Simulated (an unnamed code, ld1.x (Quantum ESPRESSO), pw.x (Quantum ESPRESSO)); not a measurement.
# At (Z = 85): does the TM potential hold in the solid?

* Element: astatine
* Generator: ld1.x (Quantum ESPRESSO) 7.5
* Type: norm-conserving Troullier–Martins (Kleinman–Bylander form)
* Functional: PBE
* Relativity: scalar-relativistic
* Frozen core: [Xe] 4f14 5d10
* Valence charge: 7
* Reference configuration: 6s2 6p5
* Partial waves: 6s (bound): rc 1.75 bohr; 6d channel at 0.45 Ry: rc 1.76 bohr; 6p (bound): rc 1.90 bohr
* Local potential: the p channel
* Core correction: a·sin(br)/r model core, default radius (core density twice the valence density)

Crystal test: fcc At in pw.x 7.5, no spin, 11³ k-points, Fermi–Dirac smearing 0.01 Ry, cutoffs 75/300 Ry. The reference is all-electron LAPW (unnamed code) with the same functional, mesh and smearing; V0 and B0 come from Birch–Murnaghan fits to the pressures at five volumes. Errors are pseudo minus all-electron; Δ is the rms difference of the E(V) curves that follow from these fits, minima aligned, over ±6 % about the mean V0. Mesh and smearing are coarse, so the numbers serve the comparison and aren't converged zero-temperature values; the lattice is a test structure that the element need not adopt.

```json
{"V (Å³/atom)": "37.577", "P all-electron (GPa)": "1.26", "P pseudo (GPa)": "-4.79"}
{"V (Å³/atom)": "38.566", "P all-electron (GPa)": "0.55", "P pseudo (GPa)": "-4.88"}
{"V (Å³/atom)": "39.555", "P all-electron (GPa)": "-0.04", "P pseudo (GPa)": "-4.92"}
{"V (Å³/atom)": "40.544", "P all-electron (GPa)": "-0.54", "P pseudo (GPa)": "-4.94"}
{"V (Å³/atom)": "41.533", "P all-electron (GPa)": "-0.96", "P pseudo (GPa)": "-4.93"}
```

All-electron: a0 = 5.405 Å (V0 = 39.48 Å³/atom), B0 = 22.0 GPa.

Pseudopotential: mean pressure error (GPa): -4.95. The pressure does not cross zero within the volumes sampled, so no fit is given. This is a poor potential for the solid. The pseudo pressure rises with volume over part of the range, a mechanical instability. Note: ghost state, extra bound levels that the all-electron valence spectrum of the same l lacks: d at -37.2 eV. A true bound ghost makes a file unfit for plane-wave use.

Problem. At the middle volume, how do free energy and pressure move when the wave cutoff is lowered (ecutrho kept at four times it)?

Solution.

```
cutoff (Ry)  shift of F (meV/atom)  shift of P (GPa)
         34                 +102.3             -0.49
         45                  +74.6             +0.30
         60                  +23.4             +0.19
```

The run at the middle volume (56 k-points, 6 iterations) took about 18 s on one core of a shared host (Neoverse-V1, 32 threads, 247 GiB, load 15).
